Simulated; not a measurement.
Input (r2SCANh/def2-TZVPD):

Input:
```yaml
crystal:
  periodic: [false, false, false]
  atoms:
    - {symbol: O, position_ang: [1.18305207, 0.34569777, 0.00221414]}
    - {symbol: C, position_ang: [-0.01560079, 0.64877161, -0.00691488]}
    - {symbol: C, position_ang: [-0.95954357, -0.64362375, 0.00203245]}
    - {symbol: H, position_ang: [-0.38234312, -1.58832861, 0.01484689]}
    - {symbol: H, position_ang: [-1.61996547, -0.59478565, 0.87932223]}
    - {symbol: H, position_ang: [-1.61124183, -0.61335505, -0.88258769]}
basis:
  gaussian:
    orbitals: def2-TZVPD
hamiltonian:
  xc: {name: r2SCANh}
total_charge: -1
output: {forces: true}
```

End of the output:

```
mean field evaluation 2: about -4163.3961 eV, gradient 3.8e1 eV
mean field evaluation 4: about -4167.4749 eV, gradient 3.2e0 eV
mean field evaluation 8: about -4167.4981 eV, gradient 1.6e-1 eV
mean field evaluation 16: about -4167.4841 eV, gradient 8.9e-5 eV
mean field -4167.48410404 eV, -153.1522160014 hartree, gradient 9.0e-5 eV, S^2 0.000000; 0 other end points of the search recorded, 0 dependent functions left out
the calculation of the forces begins
reference -4167.48411545 eV, -153.1522164205 hartree; 12, 12 occupied and 129, 129 virtual orbitals, 685 factors
Total energy: -4167.48411545 eV, -153.1522164205 hartree
Atom 0 at     1.183052     0.345698     0.002214 Å, force    -0.526578     0.249034    -0.005232 eV/Å
Atom 1 at    -0.015601     0.648772    -0.006915 Å, force     0.391455    -0.577686     0.008027 eV/Å
Atom 2 at    -0.959544    -0.643624     0.002032 Å, force     0.048403     0.210742    -0.001981 eV/Å
Atom 3 at    -0.382343    -1.588329     0.014847 Å, force    -0.004403     0.066330    -0.000721 eV/Å
Atom 4 at    -1.619965    -0.594786     0.879322 Å, force     0.045754     0.025379    -0.039093 eV/Å
Atom 5 at    -1.611242    -0.613355    -0.882588 Å, force     0.045368     0.026202     0.039000 eV/Å
Dipole moment:    -0.162246    -0.457535     0.004019 e Å
```
